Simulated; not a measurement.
# Si2H5O (SMILES O[SiH][SiH3]): UCCSD/def2-SVPD

What is the vertical electron affinity of Si2H5O at UCCSD/def2-SVPD? 

The results are computed with an electronic-structure code.

49 further runs of the same task are left out: 49 set aside as unsound or not needed.

## Step 1: Starting point

The species is Si2H5O (8 atoms), meant as a doublet with charge 0. SMILES: `O[SiH][SiH3]`. The coordinates come from a PBE0-D4/def2-TZVP relaxation. This is one conformer, not always the lowest.

Bond lengths: O1–Si2 1.657 Å, Si2–Si3 2.344 Å, O1–H4 0.959 Å, Si2–H5 1.490 Å, Si3–H6 1.488 Å, Si3–H7 1.491 Å, Si3–H8 1.489 Å. Angles: O1–Si2–Si3 114.2°, O1–Si2–H5 104.7°, Si3–Si2–H5 113.1°, Si2–O1–H4 116.9°, Si2–Si3–H6 108.0°, Si2–Si3–H7 114.5°, Si2–Si3–H8 108.6°, H6–Si3–H7 108.9°, H6–Si3–H8 108.7°, H7–Si3–H8 108.0°.

## Step 2: A single-point energy at UCCSD/def2-SVPD

File job.yaml:

```yaml
crystal:
  periodic: [false, false, false]
  atoms:
    - {symbol: O, position_ang: [-0.929000, 0.938400, -1.717100]}
    - {symbol: Si, position_ang: [0.090400, 1.134000, -0.425000]}
    - {symbol: Si, position_ang: [0.314200, -0.774200, 0.917600]}
    - {symbol: H, position_ang: [-1.805900, 0.598400, -1.530300]}
    - {symbol: H, position_ang: [1.378700, 1.582300, -1.024400]}
    - {symbol: H, position_ang: [1.190000, -0.426800, 2.069000]}
    - {symbol: H, position_ang: [0.883900, -1.960400, 0.216700]}
    - {symbol: H, position_ang: [-1.030200, -1.148700, 1.437600]}
basis:
  gaussian:
    orbitals: def2-SVPD
total_charge: 0
magnetization:
  spin_polarized: true
  initial_magnetization: 1
correlation:
  method: ccsd
  frozen_orbitals: {H: 0, O: 1, Si: 5}
accuracy: high
scf:
  omitted_lower_state_checks: [cluster_reference, increment]
```

Command:

```bash
$ dft run job.yaml --threads 1 --pin off --max-ram 3480MiB --events-out events.jsonl --progress --plain --runs-dir runs
```

The log of the run, cut to the lines that bear on the results:

```text
Warning: RAYON_NUM_THREADS=1 ignored (pool sized by the plan → 1); use --threads N
Functional definition: HF
  name "HF"
[...]
2160 factors; integrals over basis functions are off by at most 3.6e-9 eV
[...]
mean field -17834.34477060 eV, -655.4000817666 hartree, gradient 6.3e-8 eV, S^2 0.757878; 0 other end points of the search recorded, 0 dependent functions left out
11 core orbitals not correlated: weight in the atoms' cores, before any rotation towards them, 1.000 or more for the frozen orbitals, at most 0.000 for the correlated occupied ones
reference -17834.34477060 eV, -655.4000817666 hartree; 10, 9 occupied and 90, 91 virtual orbitals, 2160 factors
second order -10.65644186 eV of doubles, -0.00000000 eV of singles
cycle   1  -11.38372304 eV  change   -7.3e-1 eV  update   9.6e-2
[...]
cycle  25  -11.87175830 eV  change   7.4e-11 eV  update   1.9e-9
Total energy: -17846.21652890 eV, -655.8363608370 hartree
Checks for a lower state left out: cluster_reference, increment
```

It took 62 s on 1 thread of Arm Neoverse V2, shared host; peak memory 1.8 GiB.

## Step 3: The singlet anion

File molecule.yaml:

```yaml
crystal:
  periodic: [false, false, false]
  atoms:
    - {symbol: O, position_ang: [-0.929000, 0.938400, -1.717100]}
    - {symbol: Si, position_ang: [0.090400, 1.134000, -0.425000]}
    - {symbol: Si, position_ang: [0.314200, -0.774200, 0.917600]}
    - {symbol: H, position_ang: [-1.805900, 0.598400, -1.530300]}
    - {symbol: H, position_ang: [1.378700, 1.582300, -1.024400]}
    - {symbol: H, position_ang: [1.190000, -0.426800, 2.069000]}
    - {symbol: H, position_ang: [0.883900, -1.960400, 0.216700]}
    - {symbol: H, position_ang: [-1.030200, -1.148700, 1.437600]}
basis:
  gaussian:
    orbitals: def2-SVPD
total_charge: -1
correlation:
  method: ccsd
  frozen_orbitals: {H: 0, O: 1, Si: 5}
accuracy: high
scf:
  omitted_lower_state_checks: [cluster_reference, increment]
```

Command:

```bash
$ dft run molecule.yaml --threads 1 --pin off --max-ram 3480MiB --events-out events.jsonl --progress --plain --runs-dir runs
```

The log of the run, cut to the lines that bear on the results:

```text
Warning: RAYON_NUM_THREADS=1 ignored (pool sized by the plan → 1); use --threads N
[... 2 set-up lines as earlier in the session ...]
[...]
2162 factors; integrals over basis functions are off by at most 3.6e-9 eV
[...]
mean field -17833.91309897 eV, -655.3842181268 hartree, gradient 8.2e-8 eV, S^2 0.000000; 0 other end points of the search recorded, 0 dependent functions left out
11 core orbitals not correlated: weight in the atoms' cores, before any rotation towards them, 1.000 or more for the frozen orbitals, at most 0.000 for the correlated occupied ones
reference -17833.91309897 eV, -655.3842181268 hartree; 10, 10 occupied and 90, 90 virtual orbitals, 2162 factors
second order -11.54851464 eV of doubles, -0.00000000 eV of singles
cycle   1  -12.30687523 eV  change   -7.6e-1 eV  update   1.0e-1
[...]
cycle  29  -12.80523368 eV  change  -2.8e-10 eV  update   1.5e-9
Total energy: -17846.71833265 eV, -655.8548017846 hartree
Checks for a lower state left out: cluster_reference, increment
```

Wall time 24 s (1 thread of Arm Neoverse V2, shared host); peak memory 0.84 GiB.

## Step 4: Outcome

Level: UCCSD/def2-SVPD, 11 core orbitals frozen.

```
                                                    quantity          value
                                doublet Si2H5O: total energy  -655.83636 Eh
doublet Si2H5O: correlation energy (11 core orbitals frozen)     -436.3 mEh
           doublet Si2H5O: ⟨S²⟩ of the reference determinant          0.758
                               doublet Si2H5O: T1 diagnostic          0.017
                                 singlet anion: total energy  -655.85480 Eh
 singlet anion: correlation energy (11 core orbitals frozen)     -470.6 mEh
                                singlet anion: T1 diagnostic          0.016
           vertical electron affinity (to the singlet anion)       0.502 eV
```

What this shows: At fixed nuclei the extra electron is bound by 0.50 eV (48.4 kJ/mol).
